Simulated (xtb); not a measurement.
C$_{3}$H$_{8}$, charge -1, doublet, at the geometry of the source list (a state made from the parent by changing its charge; the spin is typed, not shown lowest), atoms displaced at random by about 0.05 Å a coordinate; GFN1-xTB run with xtb.

The xtb input:
```
$ xtb mol.xyz --gfn 1 --chrg -1 --uhf 1 --opt vtight --json

# file mol.xyz
11

C      1.08249921     0.55087815    -0.26042981
C      0.19091207    -0.67268447    -0.09320504
C     -1.18312354    -0.04337012     0.32302781
H      2.12864822     0.11329030    -0.70888024
H      0.79672126     1.25893768    -1.13698312
H      1.28859730     1.10067766     0.55488433
H      0.56400895    -1.32536211     0.69496311
H      0.02585637    -1.19114523    -0.88875037
H     -1.89876168    -0.86606347     0.57086433
H     -1.11128553     0.58485789     1.24985816
H     -1.62284038     0.58558611    -0.37731557
```

Task: What does xtb print? Leave out banner, timings and long lists.

Result: 
```
   ID    Z sym.   atoms
    1    6 C      1-3
    2    1 H      4-11

           -------------------------------------------------
          |                Calculation Setup                |
           -------------------------------------------------

           -------------------------------------------------
          |                 G F N 1 - x T B                 |
           -------------------------------------------------

          ...................................................
          :                      SETUP                      :
          :.................................................:
          :  # basis functions                  28          :
          :  # atomic orbitals                  28          :
          :  # shells                           22          :
          :  # electrons                        21          :
          :  # halogen bonds                     0          :
          :  max. iterations                   250          :
          :  Hamiltonian                  GFN1-xTB          :
          :  restarted?                      false          :
          :  GBSA solvation                  false          :
          :  PC potential                    false          :
          :  electronic temp.          300.0000000     K    :
          :  accuracy                    1.0000000          :
          :  -> integral cutoff          0.2500000E+02      :
          :  -> integral neglect         0.1000000E-07      :
          :  -> SCF convergence          0.1000000E-05 Eh   :
          :  -> wf. convergence          0.2000000E-04 e    :
          :  Broyden damping             0.4000000          :
          :  net charge                         -1          :
          :  unpaired electrons                  1          :
          ...................................................

 iter      E             dE          RMSdq      gap      omega  full diag
   1    -10.7646782 -0.107647E+02  0.744E+00    0.14       0.0  T
   2    -10.7751197 -0.104415E-01  0.466E+00    0.24       1.0  T
   3    -10.7244177  0.507020E-01  0.229E+00    1.26       1.0  T
   4    -10.7821437 -0.577260E-01  0.125E+00    0.19       1.0  T
   5    -10.7764485  0.569521E-02  0.105E+00    0.15       1.0  T
   6    -10.7988392 -0.223907E-01  0.865E-01    0.10       1.0  T
   7    -10.7866496  0.121896E-01  0.916E-01    0.18       1.0  T
   8    -10.7896847 -0.303509E-02  0.877E-01    0.15       1.0  T
[...]
         :: total energy             -10.642948150289 Eh    ::
 * total energy  :   -10.6429482 Eh     change       -0.5583622E-10 Eh
 * total energy  :   -10.6770783 Eh     change       -0.3413015E-01 Eh
 * total energy  :   -10.6804837 Eh     change       -0.3405366E-02 Eh
 * total energy  :   -10.6807054 Eh     change       -0.2217652E-03 Eh
 * total energy  :   -10.6808271 Eh     change       -0.1216614E-03 Eh
 * total energy  :   -10.6808365 Eh     change       -0.9400961E-05 Eh
 * total energy  :   -10.6808385 Eh     change       -0.2012675E-05 Eh
 * total energy  :   -10.6808389 Eh     change       -0.3807111E-06 Eh
 * total energy  :   -10.6808391 Eh     change       -0.2080846E-06 Eh
 * total energy  :   -10.6808392 Eh     change       -0.1559015E-06 Eh
 * total energy  :   -10.6808393 Eh     change       -0.9023152E-07 Eh
   *** GEOMETRY OPTIMIZATION CONVERGED AFTER 11 ITERATIONS ***
         :: total energy             -10.680839337455 Eh    ::
[...]
      -------------------------------------------------------------
                  HL-Gap            0.0006037 Eh            0.0164 eV
             Fermi-level            0.0126517 Eh            0.3443 eV

  Mulliken/CM5 charges         n(s)   n(p)   n(d)
     1C    -0.03819 -0.18788   1.021  3.018  0.000
     2C    -0.01380 -0.12522   1.024  2.990  0.000
     3C    -0.03819 -0.18788   1.021  3.018  0.000
     4H    -0.14545 -0.09499   1.145  0.000  0.000
     5H    -0.11925 -0.06831   1.119  0.000  0.000
     6H    -0.11929 -0.06835   1.119  0.000  0.000
     7H    -0.07092 -0.01786   1.071  0.000  0.000
     8H    -0.07092 -0.01786   1.071  0.000  0.000
     9H    -0.14545 -0.09500   1.145  0.000  0.000
    10H    -0.11925 -0.06830   1.119  0.000  0.000
    11H    -0.11929 -0.06835   1.119  0.000  0.000

Wiberg/Mayer (AO) data.
largest (>0.10) Wiberg bond orders for each atom

 ---------------------------------------------------------------------------
     #   Z sym  total        # sym  WBO       # sym  WBO       # sym  WBO
 ---------------------------------------------------------------------------
     1   6 C    3.953 --     2 C    1.006     4 H    0.973     5 H    0.973
                             6 H    0.973
     2   6 C    3.983 --     1 C    1.006     3 C    1.006     7 H    0.976
                             8 H    0.976
     3   6 C    3.953 --     2 C    1.006     9 H    0.973    10 H    0.973
                            11 H    0.973
     4   1 H    1.118 --     1 C    0.973
     5   1 H    1.089 --     1 C    0.973
     6   1 H    1.089 --     1 C    0.973
     7   1 H    1.047 --     2 C    0.976
     8   1 H    1.047 --     2 C    0.976
     9   1 H    1.118 --     3 C    0.973
    10   1 H    1.089 --     3 C    0.973
    11   1 H    1.089 --     3 C    0.973
 ---------------------------------------------------------------------------

Topologies differ in total number of bonds
Writing topology from bond orders to xtbtopo.mol

 dipole moment from electron density (au)
     X       Y       Z
   0.0300  -0.3637  -0.0233  total (Debye):    0.930

optimized geometry written to: xtbopt.xyz

           -------------------------------------------------
          | TOTAL ENERGY              -10.680839337455 Eh   |
          | GRADIENT NORM               0.000063206013 Eh/α |
          | HOMO-LUMO GAP               0.016426194773 eV   |
           -------------------------------------------------

normal termination of xtb
```
